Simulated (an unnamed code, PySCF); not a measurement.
Species: sum formula H4BSiO3 (charge 0, doublet). It need not be the lowest isomer of its formula. 
Coordinates optimised at B3LYP-D3(BJ)/def2-TZVP (unnamed code):
SMILES: [O]B(O)O[SiH3]
```xyz
9

O     -1.6577    -1.4890     0.4764
B     -0.8922    -0.4587    -0.0039
O     -1.4567     0.4190    -0.8933
O      0.3895    -0.3340     0.4074
Si     1.6200     0.7287     0.0861
H     -2.3752     0.2443    -1.1231
H      1.9517     0.7003    -1.3547
H      1.2256     2.0971     0.4846
H      2.7782     0.2809     0.8834
```
Charge 0, spin multiplicity 2.


Property: enthalpy of formation at 298 K (from the atomisation energy, B3LYP-D3(BJ)/def2-TZVP harmonic zero-point and thermal terms from PySCF, and the atoms' enthalpies of formation in the G2/97 table, which holds older values for B and Si; no spin-orbit terms, and no core term in the frozen-core levels), in kcal/mol. Cores are frozen in the correlated levels unless marked. UHF or UKS for open shells. No spin-orbit coupling. Non-relativistic. The coupled-cluster limit lacks core correlation, which all-electron functionals hold. CBS marks a two-point X^-3 extrapolation of the correlation energy; Hartree-Fock from the larger set.

```json
[
 {"level": "SVWN5/def2-TZVPD", "program": "unnamed code", "enthalpy of formation at 298 K (kcal/mol)": "-306.9"},
 {"level": "PBE-D3(BJ)/def2-TZVPD", "program": "unnamed code + dftd3", "enthalpy of formation at 298 K (kcal/mol)": "-195.4"},
 {"level": "r2SCAN/def2-TZVPD", "program": "unnamed code", "enthalpy of formation at 298 K (kcal/mol)": "-189.2"},
 {"level": "r2SCAN-D3(BJ)/def2-TZVPD", "program": "unnamed code + dftd3", "enthalpy of formation at 298 K (kcal/mol)": "-190.3"},
 {"level": "PBE0/STO-3G", "program": "unnamed code", "enthalpy of formation at 298 K (kcal/mol)": "-284.0"},
 {"level": "PBE0-D3(BJ)/def2-TZVP", "program": "unnamed code + dftd3", "enthalpy of formation at 298 K (kcal/mol)": "-176.9"},
 {"level": "PBE0-D4/def2-TZVPD", "program": "unnamed code + dftd4", "enthalpy of formation at 298 K (kcal/mol)": "-176.7"}
]
```

Problem. Estimate the value at CCSD(T)/CBS(cc-pV(T+d)Z,cc-pV(Q+d)Z) as computed with the unnamed code.

Solution. -184.8 kcal/mol, so PBE0-D4/def2-TZVPD differs from it by 8.1 kcal/mol.
